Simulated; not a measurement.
How the Voigt–Reuss–Hill shear modulus of rock-salt KI moves with the method

No measured value is used here.

```json
[
 {"level (code)": "LDA", "value (GPa)": "7.4", "cell (Å³/atom)": "39.61"},
 {"level (code)": "PBE", "value (GPa)": "5.7", "cell (Å³/atom)": "46.30"},
 {"level (code)": "PBEsol", "value (GPa)": "6.1", "cell (Å³/atom)": "43.01"},
 {"level (code)": "r²SCAN", "value (GPa)": "6.6", "cell (Å³/atom)": "44.59"},
 {"level (code)": "PBE0", "value (GPa)": "6.0", "cell (Å³/atom)": "45.49"}
]
```

Each level is taken at its own relaxed cell. Cutoffs differ between the levels. The program's density-functional and Hartree–Fock values are scalar-relativistic unless marked +SOC, with PAW data made under PBE.

The program is a quantum-chemistry and plane-wave code.
